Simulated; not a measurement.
in.yaml

```yaml
crystal:
  periodic: [false, false, false]
  atoms:
    - {symbol: B, position_ang: [0.000000, 0.000000, 0.078868]}
    - {symbol: Be, position_ang: [0.000000, 0.000000, -1.347132]}
    - {symbol: H, position_ang: [0.000000, 0.000000, 1.268263]}
basis:
  gaussian: {orbitals: cc-pVDZ}
magnetization: {spin_polarized: false, initial_magnetization: 2}
correlation: {method: ccsd, electrons: all}
output: {forces: true}
```

```sh
$ dft run in.yaml --threads 1 --pin off --events-out ev --progress --plain --max-ram 2393MiB
```

Log:

```
305 factors; integrals over basis functions are off by at most 1.3e-3 eV
mean field evaluation 1: about -1078.9596 eV, gradient 1.1e1 eV
mean field evaluation 2: about -1079.0046 eV, gradient 1.1e1 eV
mean field evaluation 4: about -1080.0085 eV, gradient 1.8e0 eV
mean field evaluation 8: about -1080.0726 eV, gradient 4.9e-2 eV
mean field evaluation 16: about -1079.7778 eV, gradient 4.6e0 eV
mean field evaluation 32: about -1079.0751 eV, gradient 9.9e0 eV
mean field evaluation 64: about -1079.9317 eV, gradient 3.8e0 eV
mean field evaluation 96: about -1079.9623 eV, gradient 3.5e0 eV
mean field -1080.09684006 eV, -39.6928267563 hartree, gradient 1.5e-6 eV, S^2 2.000000; 7 other end points of the search recorded, 0 dependent functions left out
mean field evaluation 128: about -1080.1627 eV, gradient 3.7e-2 eV
mean field evaluation 160: about -1080.1628 eV, gradient 3.4e-2 eV
mean field evaluation 192: about -1080.1614 eV, gradient 1.4e-1 eV
determinant -1080.09684006 eV, -39.6928267563 hartree, with singles and doubles -1082.94641279 eV, -39.7975466226 hartree
determinant -1080.07265715 eV, -39.6919380507 hartree, with singles and doubles -1083.23763957 eV, -39.8082490092 hartree
determinant -1080.09684006 eV, -39.6928267563 hartree, with singles and doubles -1082.94862925 eV, -39.7976280761 hartree
determinant -1080.07265715 eV, -39.6919380507 hartree, with singles and doubles -1083.23361526 eV, -39.8081011185 hartree
reference -1080.07265715 eV, -39.6919380507 hartree; 6, 4 occupied and 27, 29 virtual orbitals, 305 factors
second order -2.50629173 eV of doubles, -0.03404728 eV of singles
cycle   1  -3.16095834 eV  change   -2.3e-7 eV  update   2.5e-6
cycle   2  -3.16095826 eV  change    8.3e-8 eV  update   1.9e-6
cycle   3  -3.16095817 eV  change    8.6e-8 eV  update   1.2e-6
cycle   4  -3.16095848 eV  change   -3.1e-7 eV  update   6.0e-7
cycle   5  -3.16095861 eV  change   -1.3e-7 eV  update   2.5e-7
the calculation of the forces begins
Total energy: -1083.23361576 eV, -39.8081011370 hartree
Atom 0 at     0.000000     0.000000     0.078868 Å, force    -0.000000     0.000000     8.672091 eV/Å
Atom 1 at     0.000000     0.000000    -1.347132 Å, force     0.000000     0.000000    -8.965774 eV/Å
Atom 2 at     0.000000     0.000000     1.268263 Å, force    -0.000000     0.000000     0.293683 eV/Å
Dipole moment:    -0.000000     0.000000    -0.717710 e Å
```

Forces (eV/Å):
```
B    0.000  0.000  8.672
Be   0.000  0.000 -8.966
H    0.000  0.000  0.294
```

Ran on 1 thread of Arm Neoverse V1, shared host: 2 s wall, 0.15 GiB peak host memory.
